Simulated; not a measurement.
Input (wB97M-V/def2-TZVPD):

Input:
```yaml
crystal:
  periodic: [false, false, false]
  atoms:
    - {symbol: C, position_ang: [-0.01183665, 0.99144419, 0.16305088]}
    - {symbol: C, position_ang: [1.48020722, 0.71088388, 0.05518583]}
    - {symbol: Cl, position_ang: [-0.83320109, -0.80067899, -0.03691672]}
    - {symbol: H, position_ang: [-0.32290259, 1.38674071, -0.81937582]}
    - {symbol: H, position_ang: [1.98476567, 1.68889719, 0.00569105]}
    - {symbol: H, position_ang: [1.86225212, 0.20273138, 0.94920951]}
    - {symbol: H, position_ang: [1.83008002, 0.11920500, -0.81736090]}
basis:
  gaussian:
    orbitals: def2-TZVPD
hamiltonian:
  xc: {name: wB97M-V}
total_charge: -1
output: {forces: true}
```

End of the output:

```
mean field evaluation 4: about -14660.1228 eV, gradient 9.9e-1 eV
mean field evaluation 8: about -14660.1370 eV, gradient 5.2e-2 eV
mean field evaluation 16: about -14660.1330 eV, gradient 7.2e-4 eV
mean field -14660.13297875 eV, -538.7499499740 hartree, gradient 7.0e-5 eV, S^2 0.000000; 0 other end points of the search recorded, 0 dependent functions left out
the calculation of the forces begins
reference -14660.13303929 eV, -538.7499521988 hartree; 17, 17 occupied and 139, 139 virtual orbitals, 832 factors
Total energy: -14660.13303929 eV, -538.7499521988 hartree
Atom 0 at    -0.011837     0.991444     0.163051 Å, force    -0.089438    -0.213822    -0.129277 eV/Å
Atom 1 at     1.480207     0.710884     0.055186 Å, force     0.096599    -0.059771    -0.015699 eV/Å
Atom 2 at    -0.833201    -0.800679    -0.036917 Å, force     0.148875     0.261915     0.022033 eV/Å
Atom 3 at    -0.322903     1.386741    -0.819376 Å, force     0.013977    -0.038348     0.067558 eV/Å
Atom 4 at     1.984766     1.688897     0.005691 Å, force    -0.041301    -0.049737     0.018835 eV/Å
Atom 5 at     1.862252     0.202731     0.949210 Å, force    -0.021157     0.038789    -0.030889 eV/Å
Atom 6 at     1.830080     0.119205    -0.817361 Å, force    -0.107554     0.060975     0.067440 eV/Å
Dipole moment:     0.373401    -0.194514    -0.284248 e Å
```
